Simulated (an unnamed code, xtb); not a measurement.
**C4H8F2: 8 structures ranked**

8 gas-phase structures of C4H8F2, from a drawn sample of its isomers (lower ones may exist). Each was relaxed with GFN2-xTB; where two conformers were screened, the lower at r2SCAN-D4/def2-SVP is listed:

A. `CC(C)(F)CF`, a singlet
B. `CC[C@H](F)CF`, a singlet
C. `C[C@H](F)CCF`, a singlet
D. `CC(CF)CF`, a singlet
E. `CCC(C)(F)F`, a singlet
F. `C[C@H](F)[C@@H](C)F`, a singlet
G. `CCCC(F)F`, a singlet
H. `CC(C)C(F)F`, a singlet

Question: Make a reasoned guess at their ranking by r2SCAN-D4/def2-SVP single-point energy.

Answer: Calculated order at r2SCAN-D4/def2-SVP: E (0.0), H (5.8), G (7.6), F (11.9), A (12.1), C (15.4), B (18.2), D (18.7) kcal/mol. Less than 1 kcal/mol parts F and A; B and D, so the order within those pairs means little.

Energies above the lowest of each column, in kcal/mol; the last columns are at PBE-D3(BJ)/def2-SVP geometries and were run for some of them only (a dash: not run or not comparable):

| structure | GFN2-xTB | HF/STO-3G | r2SCAN-D4/def2-SVP | PBE-D3(BJ)/def2-SVP | CCSD(T)/def2-SVP + ΔMP2/def2-TZVPP |
| --- | --- | --- | --- | --- | --- |
| E | 0.0 | 0.0 | 0.0 | 0.0 | 0.0 |
| H | 2.8 | 4.6 | 5.8 | 5.1 | 4.6 |
| G | 4.1 | 4.9 | 7.6 | 6.4 | 6.3 |
| F | 4.4 | 10.6 | 11.9 | 11.2 | 9.6 |
| A | 3.8 | 11.1 | 12.1 | 11.7 | 9.3 |
| C | 5.5 | 12.3 | 15.4 | 13.9 | – |
| B | 8.2 | 14.4 | 18.2 | – | – |
| D | 7.0 | 14.7 | 18.7 | – | – |

Every level run on E puts it lowest or level with the lowest. CCSD(T)/def2-SVP + ΔMP2/def2-TZVPP orders those it was run on as E (0.0), H (4.6), G (6.3), A (9.3), F (9.6) kcal/mol. Less than 1 kcal/mol parts A and F, so the order within that pair means little. Flexible structures stand in one conformer each, not always the lowest. Frequencies (GFN2-xTB) were run for A, E, F, G, H alone. ΔMP2 is the change of the MP2 energy from the smaller to the larger basis.

Over these structures GFN2-xTB departs from r2SCAN-D4/def2-SVP by 3.4 kcal/mol on average once a common shift is removed. The r2SCAN-D4/def2-SVP energy: about 2.2 s on a shared host (unnamed code).

Hardware for the timed runs behind this: 2 threads of Intel Xeon at 2.7 GHz. The machines were shared, and the unnamed code was a development build.
